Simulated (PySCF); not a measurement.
**Partners of hydrogen selenide**

Gas-phase complexes of hydrogen selenide, each in one structure from a short search with a few starts, optimised by PBE0-D3(BJ)/def2-SVPD; other ways of binding may lie lower. Energies in kcal/mol, wB97M-D3(BJ)/def2-TZVPD, counterpoise-corrected (PySCF): interaction is complex less parts frozen as they stand in it, binding adds what it costs to deform them. Contacts are written partner···hydrogen selenide; electrostatic, Pauli and orbital are terms of the uncorrected same energy, whose rest is dispersion or correlation.

Frequency runs check only 5 of the 6 structures; an imaginary mode is left, so that the point isn't a minimum, in the complex with formic acid (56i cm⁻¹), the complex with CH(=O)SH (71i cm⁻¹), the complex with nitrogen trifluoride (28i cm⁻¹).

Problem. Order these partners of hydrogen selenide by binding energy, strongest first: CH(=O)SH, nitrogen trifluoride, formic acid, CH2NP, CH5O(+), boron trifluoride.

Solution. CH5O(+) (-19.0), formic acid (-4.5), CH(=O)SH (-2.9), boron trifluoride (-2.6), CH2NP (-1.8), nitrogen trifluoride (-0.5).
```
             partner  contact  distance (Å)  binding  interaction  electrostatic  Pauli  orbital
             CH5O(+)   H···Se          2.01    -19.0        -23.6          -16.4   24.4    -30.4
         formic acid   H···Se          2.44     -4.5         -4.8           -8.1    9.4     -4.8
            CH(=O)SH   H···Se          2.61     -2.9         -3.1           -6.4    8.3     -3.5
   boron trifluoride   B···Se          2.81     -2.6         -4.8          -15.1   19.6     -8.1
               CH2NP    N···H          2.31     -1.8         -1.8           -3.3    3.7     -1.6
nitrogen trifluoride   F···Se          3.56     -0.5         -0.5           -0.5    0.7     -0.2
```

Cost: 11 timed runs behind this (inputs of 7 to 10 atoms) took 25 s to 9 min of wall time each (median 64 s), on one thread of various AMD EPYC, Arm Neoverse and Intel Xeon processors. The hosts were shared with other jobs.
